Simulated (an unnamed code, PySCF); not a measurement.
System: C$_{2}$H$_{4}$O$_{2}$, charge 0, multiplicity 1. 
Structure (B3LYP-D3(BJ)/def2-TZVP (unnamed code) minimum search):
```xyz
8

C     -0.0002     0.1555     0.0020
O      0.1796     1.3444     0.0215
O     -1.2408    -0.3915    -0.0081
H     -1.8728     0.3444     0.0037
C      1.0672    -0.8999    -0.0128
H      2.0452    -0.4283    -0.0186
H      0.9651    -1.5397     0.8649
H      0.9497    -1.5333    -0.8929
```

Wanted: atomisation energy (electronic, to ground-state atoms), in kJ/mol. Correlated levels leave the core frozen unless marked. Open shells are spin-unrestricted. No spin-orbit coupling. Non-relativistic unless marked X2C. The coupled-cluster limit lacks core correlation, which all-electron functionals hold. Basis-set limits of correlation are two-point, X^-3; Hartree-Fock from the larger set. [CCSD(T)-MP2]/basis is that difference in the basis named.

```csv
level,program,atomisation energy (kJ/mol),minus last row,rough core time
HF-D4/def2-TZVPD,PySCF + dftd4,2391.7,-966.3,-
SVWN5/def2-TZVPD,unnamed code,3925.6,567.6,under 20 s
PBE0-D3(BJ)/def2-TZVPD,unnamed code + dftd3,3367.3,9.3,under 20 s
PBE0-D4/def2-TZVP,unnamed code + dftd4,3365.9,7.9,under 20 s
TPSSh/def2-TZVPD,PySCF,3321.6,-36.4,-
r2SCANh-D4/def2-TZVPD,unnamed code + dftd4,3336.8,-21.2,under 20 s
M06-2X/def2-TZVPD,PySCF,3358.6,0.6,-
HSE06-D4/def2-TZVPD,unnamed code + dftd4,3370.1,12.1,under 20 s
CAM-B3LYP-D3(BJ)/def2-TZVPD,unnamed code + dftd3,3368.3,10.3,under 20 s
LC-wPBE-D3(BJ)/def2-TZVPD,unnamed code + dftd3,3368.9,10.9,under 20 s
LC-wPBE/def2-TZVPD,unnamed code,3359.5,1.5,under 20 s
B2PLYP/def2-TZVPD,unnamed code,3319.6,-38.4,under 20 s
RPA@PBE/cc-pVQZ,unnamed code,3156.8,-201.2,30 s
MP2/aug-cc-pVDZ,unnamed code,3227.4,-130.6,-
MP2/aug-cc-pVTZ,unnamed code,3375.0,17.0,-
RI-MP2/cc-pVQZ,unnamed code,3410.5,52.5,under 20 s
CCSD/aug-cc-pVDZ,unnamed code,3084.2,-273.8,-
CCSD(T)/aug-cc-pVTZ,unnamed code,3283.6,-74.4,7 min
X2C-CCSD(T)/cc-pVTZ-DK,unnamed code,3262.1,-95.9,90 s
"RI-MP2/CBS(aug-cc-pVTZ,aug-cc-pVQZ)+[CCSD(T)-MP2]/aug-cc-pVDZ",unnamed code,3354.1,-3.9,50 s
"RI-MP2/CBS(aug-cc-pVTZ,aug-cc-pVQZ)+[CCSD(T)-MP2]/aug-cc-pVTZ",unnamed code,3358.0,0.0,7 min
```

Core times are rough, on shared machines, summed over the molecules involved; a dash marks a level read off another run, or run on other hardware, by another program or under a memory cap.
